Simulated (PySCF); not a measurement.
**C3H5O: g tensor and hyperfine couplings**

Compound: C3H5O (doublet state).
Z-matrix (Å and degrees, GFN2-xTB geometry), rows numbered from 1:
```
C 
C   1  1.4683
C   2  1.4124  1  123.76
O   3  1.2272  2  124.73  1  -179.82
H   1  1.0932  2  110.31  3  -121.94
H   1  1.0933  2  110.26  3   121.47
H   1  1.0877  2  111.64  3    -0.19
H   2  1.0809  1  118.62  3  -179.91
H   3  1.1068  2  115.10  1     0.14
```

The hyperfine couplings belong to this conformer and change with its torsions.

Identity: `C[CH]C=O` [radical].

The calculation used UKS B3LYP, pcH-1 on C H O, non-relativistic, mean-field spin-orbit, GIAO in PySCF 2.14.0. The structure is a single GFN2-xTB conformer in the gas phase; no vibrational or solvent corrections. A GFN2-xTB geometry isn't a minimum of the functional, and hyperfine couplings can be far from their values at a DFT geometry. Stability of the SCF solution: not tested.

```
g1, g2, g3                      : 2.00211, 2.00449, 2.00943
g_iso                           : 2.00534
Form of g                       : rhombic: the two nearest values differ by 32 % of g3 − g1
⟨S²⟩                            : 0.7651 (exact 0.7500)
HOMO–LUMO gap, α and β orbitals : 7.05, 3.52 eV
Total energy                    : -192.51333 Eh
```

Isotropic coupling and dipolar principal values T1 to T3, in MHz; ρ(0) is the spin density at the nucleus:

```tsv
atom	isotope	a_iso	T1	T2	T3	Mulliken spin population	ρ(0) (bohr⁻³)
C1	13C	-26.4	-2.9	0.6	2.3	-0.06	-0.0235
C2	13C	61.8	-60.8	-60.6	121.4	0.78	0.0550
C3	13C	-40.9	-14.4	3.6	10.8	-0.12	-0.0363
O4	17O	-23.6	-109.9	54.8	55.1	0.36	0.0389
H5	1H	104.7	-4.8	-2.8	7.6	0.04	0.0234
H6	1H	105.4	-4.8	-2.8	7.6	0.04	0.0236
H7	1H	1.9	-3.5	-3.3	6.8	0.00	0.0004
H8	1H	-47.2	-26.6	-2.7	29.2	-0.03	-0.0106
H9	1H	-0.8	-5.3	-1.9	7.2	0.00	-0.0002
```

The largest Mulliken spin populations are on C2 (+0.78), O4 (+0.36), C3 (-0.12) and C1 (-0.06). The positive populations add up to 1.22 and the negative ones to -0.22, together 2S = 1. The angles at C2 add up to 360.0°, so it is planar; its axial dipolar tensor and the negative coupling of its proton fit spin in a p orbital normal to that plane.

Axes: g3 points within 10° of the C3–O4 bond.

Under fast tumbling the dipolar parts average out, and these isotropic splittings remain: 3 × 1H (H5/H6/H7, I = 1/2, 4 lines) with 2.52 mT and 1 × 1H (H8, I = 1/2, 2 lines) with 1.68 mT.

Nuclei that the bonding pattern makes equivalent are averaged, as if the motion that swaps them (rotation, inversion, ring flip) were fast. The three 1H nuclei of mean +70.7 MHz run from 1.9 to 105.4 MHz in the frozen geometry.

The 17O coupling of O4 (-23.6 MHz) shows only in satellite lines or after enrichment, since that isotope makes up about 0.038 % of natural oxygen.

The 13C coupling of C2 (61.8 MHz) shows only in satellite lines or after enrichment, since that isotope makes up about 1.07 % of natural carbon.

The run took 24 s wall (grids of density and orbitals included) on one thread of an Arm Neoverse N1, on a shared host, and the process peaked at 0.49 GiB of memory.
